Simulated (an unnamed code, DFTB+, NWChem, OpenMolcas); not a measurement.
**Strength of the C–C bond: C3HN → C2H + CN**

Species: C3HN `C#CC#N`, singlet; C2H `[C]#C`, doublet; CN, doublet. 

Shapes, held fixed at every level: PBE0-D4/def2-TZVP. Programs: unnamed code, DFTB+ 25.1, NWChem 7.3.0, OpenMolcas 26.06. A level may come from different programs for different species; with the same settings they agree closely. Electronic energies: no zero-point or thermal term.

```
                             level            kind  ΔE (kJ/mol)
                             DFTB2  semi-empirical       +673.8
                         HF/STO-3G    Hartree–Fock       +507.0
                          HF/3-21G    Hartree–Fock       +518.2
                       HF/def2-SVP    Hartree–Fock       +509.3
                     PBE0/def2-SVP   global hybrid       +687.0
B3LYP/6-31G* (Cartesian functions)   global hybrid       +672.8
```

B3LYP/6-31G* (Cartesian functions) gives ΔE = +672.8 kJ/mol; the levels span +507.0 to +687.0. The median of the levels is +595.5. Hartree–Fock misses the correlation of the pair that is broken and comes out low. No measured value is set beside it here. Spin contamination: C2H (⟨S²⟩ up to 1.27), CN (⟨S²⟩ up to 1.22). Open shells run unrestricted. Rows in sets without polarisation functions are far from converged.

The unnamed code was a development build.
